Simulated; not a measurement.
Input file:

```yaml
crystal:
  periodic: [false, false, false]
  atoms:
    - {symbol: Si, position_ang: [0.000000, 0.000000, 0.231514]}
    - {symbol: Ge, position_ang: [0.000000, 0.000000, -1.958437]}
    - {symbol: H, position_ang: [0.000000, 0.000000, 1.726924]}
basis:
  gaussian: {orbitals: cc-pVTZ}
total_charge: 1
correlation: {method: fic_mrcisd_q, electrons: outside_noble_gas, active_space: {window: {electrons: 8, orbitals: 9}, shells: [{species: Ge, l: s, shell: 4}, {species: Ge, l: p, shell: 4}, {species: H, l: s, shell: 1}, {species: Si, l: s, shell: 3}, {species: Si, l: p, shell: 3}]}}
```

```sh
$ dft run in.yaml --threads 2 --pin off --events-out ev --progress --plain --max-ram 24576MiB --backend cuda --devices 0, --max-vram 18GiB
```

Output:

```
1021 factors; integrals over basis functions are off by at most 2.4e-7 eV
mean field evaluation 1: about -64341.9985 eV, gradient 9.3e0 eV
mean field evaluation 2: about -64342.1057 eV, gradient 9.3e0 eV
mean field evaluation 4: about -64342.5860 eV, gradient 1.2e0 eV
mean field evaluation 8: about -64342.5982 eV, gradient 6.4e-4 eV
mean field evaluation 16: about -64342.5990 eV, gradient 3.2e-1 eV
mean field -64342.59824205 eV, -2364.5468724159 hartree, gradient 4.7e-6 eV, S^2 0.000000; 2 other end points of the search recorded, 0 dependent functions left out; unrestricted orbitals would lower it
reference -64342.59824205 eV, -2364.5468724159 hartree; 23, 23 occupied and 68, 68 virtual orbitals, 1021 factors
state -64345.04783923 eV, -2364.6368934517 hartree
contracted CI cycle   1: correlation 0.00000000 eV, 0.0000000000 hartree, residual 1.31e1 eV
contracted CI cycle   2: correlation -2.85423418 eV, -0.1048911714 hartree, residual 2.96e0 eV
contracted CI cycle   3: correlation -3.00346439 eV, -0.1103752806 hartree, residual 7.51e-1 eV
contracted CI cycle   4: correlation -3.01247564 eV, -0.1107064378 hartree, residual 2.03e-1 eV
contracted CI cycle   5: correlation -3.01314107 eV, -0.1107308921 hartree, residual 6.08e-2 eV
contracted CI cycle   6: correlation -3.01319812 eV, -0.1107329883 hartree, residual 1.79e-2 eV
contracted CI cycle   7: correlation -3.01320295 eV, -0.1107331660 hartree, residual 5.33e-3 eV
contracted CI cycle   8: correlation -3.01320337 eV, -0.1107331813 hartree, residual 1.62e-3 eV
contracted CI cycle   9: correlation -3.01320341 eV, -0.1107331827 hartree, residual 5.40e-4 eV
state -64345.04783923 eV, -2364.6368934517 hartree; corrected -64348.27492877 eV, -2364.7554868049 hartree
Total energy: -64348.27492877 eV, -2364.7554868049 hartree
Checks for a lower state left out: starts, orbital_swaps
```

Ran on 2 threads of AMD EPYC 7R13 with a shared H100 80 GB, shared host: 18 s wall, 0.86 GiB peak host memory.
